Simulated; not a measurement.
Correcting a cheap level on S-containing molecules

The atomisation enthalpy at 298 K in kJ/mol of 6 S-containing molecules: x at wB97M-V/def2-TZVPP, y from tabulated heats of molecules and atoms (CRC Handbook of Chemistry and Physics). Shapes, held fixed at every level: PBE0-D4/def2-TZVP. Flexible molecules stand in one conformer, not always the lowest. Computed values hold a harmonic thermal term (PBE0-D4/def2-TZVP) and the atoms' spin-orbit lowering. Programs: an electronic-structure code.

| molecule | x (kJ/mol) | y (kJ/mol) |
| --- | --- | --- |
| C2H5NS (thioacetamide) | 3280 | 3262 |
| C3H6S (thietane) | 3689 | ? |
| C2H4N2S2 (dithiooxamide) | 3747 | 3722 |
| C3H6S2 (1,3-dithiolane) | 4004 | 4003 |
| C3H8S2 (1,3-propanedithiol) | 4502 | 4478 |
| C5H10S (cyclopentanethiol) | 6108 | 6089 |

Task: Fit y = c + s·x to the known rows and predict y for C3H6S.

Result: 
1. Means of the 5 rows: x = 4328.20, y = 4310.8.
2. Σ(Δx)² = 4739517, Σ(Δx·Δy) = 4735251, so the slope is 4735251/4739517 = 0.9991.
3. Intercept: 4310.8 − (0.9991) × 4328.20 = -13.5. The largest residual of the fit is 16.
4. C3H6S: -13.5 + 0.9991 × 3689 = 3672 kJ/mol.

The tabulated heats give 3675 kJ/mol, so the prediction is off by -3 kJ/mol, within the largest residual. Uncorrected, wB97M-V/def2-TZVPP misses it by +14 kJ/mol, and the other rows by 17 on average. The line overshoots: the miss goes from +14 to -3. Left out in turn, the other rows are missed by 9 kJ/mol on average, so much of the error is systematic among these molecules.

Time and hardware: 12 timed runs behind this (inputs of 9 to 16 atoms) took 6.5 s to 3.1 min of wall time each (median 32 s), on 2 to 4 threads of various AMD EPYC, Arm Neoverse and Intel Xeon processors, plus one NVIDIA H100 GPU for 2 of the runs. The hosts and some GPUs were shared with other jobs. The program was a development build.
